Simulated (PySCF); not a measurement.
How PBE and CAM-B3LYP compare on the dipole moment of molecules with a metal or metalloid centre.

Values in D, from PySCF. Where two bases are given, the first is that of PBE. CAM-B3LYP is a level with its own limits.

```json
[
 {"system": "B(H)3(SMe2) singlet", "basis": "def2-TZVP", "PBE": "4.60", "CAM-B3LYP": "4.74", "PBE − CAM-B3LYP": "-0.14"},
 {"system": "CN(C)[SiH2]/C=[CH]/[GeH3] singlet", "basis": "def2-SVP", "PBE": "1.01", "CAM-B3LYP": "0.88", "PBE − CAM-B3LYP": "0.13"},
 {"system": "Te(NH2)(OSiH3) singlet", "basis": "def2-TZVP", "PBE": "1.51", "CAM-B3LYP": "1.44", "PBE − CAM-B3LYP": "0.07"},
 {"system": "Pb(Br)2 singlet", "basis": "def2-TZVP", "PBE": "4.00", "CAM-B3LYP": "4.50", "PBE − CAM-B3LYP": "-0.50"},
 {"system": "Si(CCH)2(Cl)(H) singlet", "basis": "def2-TZVP", "PBE": "1.72", "CAM-B3LYP": "1.84", "PBE − CAM-B3LYP": "-0.11"},
 {"system": "In(H)(OH)(OMe) singlet", "basis": "def2-TZVP", "PBE": "2.17", "CAM-B3LYP": "2.49", "PBE − CAM-B3LYP": "-0.33"},
 {"system": "Sn(F)(Cl)2(NH2) singlet", "basis": "def2-TZVP", "PBE": "2.76", "CAM-B3LYP": "2.79", "PBE − CAM-B3LYP": "-0.04"},
 {"system": "B(H)2(NHMe) singlet", "basis": "def2-TZVP", "PBE": "2.21", "CAM-B3LYP": "2.06", "PBE − CAM-B3LYP": "0.15"},
 {"system": "Ge(Me)2(OSiH3)2 singlet", "basis": "def2-SVP", "PBE": "1.43", "CAM-B3LYP": "1.26", "PBE − CAM-B3LYP": "0.17"},
 {"system": "Si(H)(Et)(Vi)(OH) singlet", "basis": "def2-TZVP", "PBE": "0.92", "CAM-B3LYP": "1.10", "PBE − CAM-B3LYP": "-0.17"},
 {"system": "Si(H)2(F)(Et) singlet", "basis": "def2-TZVP", "PBE": "1.76", "CAM-B3LYP": "1.84", "PBE − CAM-B3LYP": "-0.08"},
 {"system": "Te(I)(SiMe3) singlet", "basis": "def2-TZVP", "PBE": "2.60", "CAM-B3LYP": "2.74", "PBE − CAM-B3LYP": "-0.13"},
 {"system": "Si(CCH)2(F)(Me) singlet", "basis": "def2-TZVP", "PBE": "1.97", "CAM-B3LYP": "2.08", "PBE − CAM-B3LYP": "-0.11"},
 {"system": "C[SiH2]/C=C/[SiH](F)F singlet", "basis": "def2-TZVP", "PBE": "2.23", "CAM-B3LYP": "2.37", "PBE − CAM-B3LYP": "-0.14"},
 {"system": "In(Me)2(SiMe3) singlet", "basis": "def2-SVP", "PBE": "0.66", "CAM-B3LYP": "0.68", "PBE − CAM-B3LYP": "-0.03"},
 {"system": "Al(OH)2(NH2) singlet", "basis": "def2-TZVP", "PBE": "1.54", "CAM-B3LYP": "1.64", "PBE − CAM-B3LYP": "-0.10"},
 {"system": "Si(I)(Me)3 singlet", "basis": "def2-TZVP", "PBE": "2.51", "CAM-B3LYP": "2.61", "PBE − CAM-B3LYP": "-0.10"},
 {"system": "Ca(F)2 singlet", "basis": "def2-TZVP", "PBE": "4.31", "CAM-B3LYP": "4.54", "PBE − CAM-B3LYP": "-0.23"},
 {"system": "CO[Si](C)(OC)[SiH2]C singlet", "basis": "def2-SVP", "PBE": "0.51", "CAM-B3LYP": "0.69", "PBE − CAM-B3LYP": "-0.18"},
 {"system": "O[Si](O)(O)N[SiH3] singlet", "basis": "def2-TZVP", "PBE": "0.19", "CAM-B3LYP": "0.17", "PBE − CAM-B3LYP": "0.03"},
 {"system": "Sn(H)(Me)(Vi)2 singlet", "basis": "def2-TZVP", "PBE": "0.61", "CAM-B3LYP": "0.56", "PBE − CAM-B3LYP": "0.05"},
 {"system": "Al(Me)(NMe2)(SiH3) singlet", "basis": "def2-SVP", "PBE": "1.85", "CAM-B3LYP": "1.69", "PBE − CAM-B3LYP": "0.16"},
 {"system": "Al(H)3 singlet", "basis": "def2-TZVP", "PBE": "0.00", "CAM-B3LYP": "0.00", "PBE − CAM-B3LYP": "0.00"},
 {"system": "B(F)3 singlet", "basis": "def2-TZVP", "PBE": "0.00", "CAM-B3LYP": "0.00", "PBE − CAM-B3LYP": "0.00"}
]
```

What do these rows say about the size and sign of the difference from CAM-B3LYP?

The mean difference from CAM-B3LYP is -0.07 D (median -0.09) and the mean absolute one 0.13 D (median 0.12); PBE lies above in 7 and below in 17 of 24 cases. It is closest for Al(H)3 singlet (0.00), B(F)3 singlet (0.00), In(Me)2(SiMe3) singlet (-0.03) and furthest off for Pb(Br)2 singlet (-0.50), In(H)(OH)(OMe) singlet (-0.33), Ca(F)2 singlet (-0.23).
